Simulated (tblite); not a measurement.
C4H7S2 (doublet state).
SMILES with atom numbers: `[CH3:1][C:2]1[S:3][CH2:4][CH2:5][S:6]1` (hydrogens: H7, H8, H9 on C1; H10, H11 on C4; H12, H13 on C5)

Geometry (GFN2-xTB, Å), atoms numbered from 1 in this order:
```
atom  x, y, z in Å
C1     2.3475    0.1598   -0.1548
C2     0.8671    0.1271   -0.0752
S3    -0.0809   -0.4392   -1.4161
C4    -1.6256    0.1509   -0.6258
C5    -1.5935   -0.3028    0.8165
S6     0.1057   -0.0960    1.4823
H7     2.7420    0.7490    0.6720
H8     2.7909   -0.8393   -0.0985
H9     2.6525    0.6087   -1.0991
H10   -2.4703   -0.2726   -1.1646
H11   -1.6373    1.2384   -0.7030
H12   -2.2684    0.2795    1.4416
H13   -1.8341   -1.3631    0.9070
```

Level: GFN2-xTB in tblite, geometry and Hessian alike; calculated harmonic values, unscaled, isolated species. The method is semi-empirical: single wavenumbers can be off by several per cent or more. One conformer, not necessarily the lowest. Open shells enter through the occupations alone, without spin polarisation, and single modes of such species can be off by tens of per cent.

Harmonic wavenumbers (cm⁻¹): 89.2, 140.1, 178.6, 263.6, 292.4, 381.7, 442.8, 584.4, 660.2, 685.6, 791.7, 829.7, 934.2, 1016.8, 1032.6, 1068.7, 1089.9, 1118.4, 1194.3, 1218.1, 1248.2, 1393.5, 1427.9, 1445.1, 1455.0, 1472.3, 2923.2, 2975.3, 2986.8, 3005.3, 3013.7, 3017.5, 3019.2.

A = 3070, B = 2675, C = 1517 MHz; mass 118.999 u (most abundant isotopes); point group C1, symmetry number 1; spin multiplicity 2.

Problem. Zero-point energy?

Solution. ½Σν̃ = 21698 cm⁻¹ = 259.57 kJ/mol.

Problem. What is S at 298.15 K and 1 bar for an ideal gas of classical rigid rotors and harmonic oscillators?

Solution. Translation 168.46, rotation 115.68, vibration 66.96, spin (R ln 2) 5.76: S = 356.9 J/(mol K).

Problem. And Cp and H(298.15 K) − H(0)?

Solution. Cp = 113.64 J/(mol K), of which vibrations give 80.38 (their classical limit is 33 R = 274.4); H(298.15 K) − H(0) = 21.32 kJ/mol without the zero-point energy, 11.41 from vibrations.

Problem. What must be added to the electronic energy to get the Gibbs energy at 298.15 K and 1 bar?

Solution. ZPE + [H(298.15 K) − H(0)] − T·S = 259.57 + 21.32 − 106.40 = 174.49 kJ/mol.

Problem. Which modes carry the vibrational entropy at 298.15 K?

Solution. 89.2 cm⁻¹: 15.39; 140.1 cm⁻¹: 11.73; 178.6 cm⁻¹: 9.80; 263.6 cm⁻¹: 6.85; 292.4 cm⁻¹: 6.11; 381.7 cm⁻¹: 4.32 J/(mol K); the other 27 give 12.76 together.

Problem. How do the functions run with temperature in this model?

Solution. 
| T (K) | S (J/(mol K)) | Cp (J/(mol K)) | H − H(0) (kJ/mol) | G − H(0) (kJ/mol) | ln q(vib) |
| --- | --- | --- | --- | --- | --- |
| 100 | 268.5 | 58.4 | 4.33 | -22.52 | 0.59 |
| 200 | 317.5 | 85.8 | 11.55 | -51.94 | 1.97 |
| 300 | 357.6 | 114.2 | 21.53 | -85.74 | 3.48 |
| 500 | 428.5 | 165.1 | 49.73 | -164.50 | 6.64 |
| 800 | 517.6 | 213.3 | 107.16 | -306.89 | 11.32 |
| 1000 | 567.5 | 234.1 | 152.01 | -415.50 | 14.27 |

q(vib) and H(0) count from the zero-point level.

Hindered rotation and anharmonicity are outside this model. Other conformers, if any are populated, would add a mixing term that is left out. The structure is chiral; the term R ln 2 for an equal mix with its mirror image is left out.

Run time: the GFN2-xTB harmonic vibrations run behind this (13 atoms in its input) needed 0.31 s on one thread of Arm Neoverse V2. The host was shared with other jobs, which can slow a run.
